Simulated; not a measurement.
Input file for the program: R-CCSD(T)/aug-cc-pV(T+d)Z on SiH4 (SMILES [SiH4]) with ghost functions. Files ending in .json are basis or fitting sets from the Basis Set Exchange.

Input:
```yaml
crystal:
  periodic: [false, false, false]
  atoms:
    - {symbol: Si, position_ang: [-0.03857794, 0.13558998, 3.06351546]}
    - {symbol: H, position_ang: [0.04706272, -1.01661469, 2.12283321]}
    - {symbol: H, position_ang: [1.04912552, 1.08375130, 2.74879942]}
    - {symbol: H, position_ang: [0.11493499, -0.39663436, 4.43364780]}
    - {symbol: H, position_ang: [-1.35700447, 0.78090115, 2.90078370]}
basis:
  gaussian:
    orbitals: aug-cc-pV_T+d_Z.json
    ghost_atoms:
      - {symbol: F, position_ang: [-0.20220298, -0.42935252, -0.46784282]}
      - {symbol: H, position_ang: [-0.10078953, -0.77048519, 0.39115753]}
magnetization: {spin_polarized: false}
correlation: {method: ccsd_t, electrons: outside_noble_gas}
scf: {lower_state_search: off}
```

Q: Give the final energy of this run.

A: -291.4428 hartree (reference determinant -291.2636, T1 diagnostic 0.011).

Q: How many basis functions does it have, and what does it roughly cost on one machine?

A: 216 functions; roughly 30 core-seconds.
